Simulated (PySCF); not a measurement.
C₃H₄FNO.
Atom-mapped SMILES: `[N:1]#[C:2][CH2:3][O:4][CH2:5][F:6]` (hydrogens: H7, H8 on C3; H9, H10 on C5)

The calculation used MP2 and CCSD/aug-cc-pVDZ in PySCF, restricted Hartree–Fock reference, 6 core orbitals frozen, non-relativistic, gas phase, PBE0-D3(BJ)/def2-SVP geometry.

E(HF) = -344.70160 Eh.

Task: How large is the problem?

Result: 174 basis functions and 46 electrons; 6 orbitals frozen, which leaves o = 17 correlated occupied and v = 151 virtual orbitals. That is o·v = 2567 singles and o·v(o·v + 1)/2 = 3296028 distinct closed-shell doubles amplitudes before symmetry; the costliest CCSD step grows as o²v⁴ = 1.5 × 10^11.

Task: What are the MP2 and CCSD correlation energies?

Result: MP2 -0.9712 Eh and CCSD -1.0017 Eh, which gives totals of -345.67276 and -345.70326 Eh. That is 0.802 eV for each correlated electron at CCSD (2630 kJ/mol in all, 0.290 % of the total energy); MP2 gives 97.0 % of the CCSD value.

Task: What is the T1 diagnostic?

Result: 0.0135, below the customary warning level of 0.02. It is the norm of the spatial-orbital singles amplitudes over the root of the number of correlated electrons, so the norm is 0.079.

Task: How does correlation change the dipole moment?

Result: HF gives 2.28 D and CCSD (unrelaxed density) 2.07 D, a change of -0.21 D.

No triples correction and no basis-set extrapolation were made.

The job also held the EOM ionisation roots. The run took 10 min on an Arm Neoverse V2 with one thread, no GPU, shared host.

Shape of the structure used: `[N:1]#[C:2][CH2:3][O:4][CH2:5][F:6]`: C2–C3–O4–C5 -68°, C3–O4–C5–F6 -66°.

One conformer stands for the species.
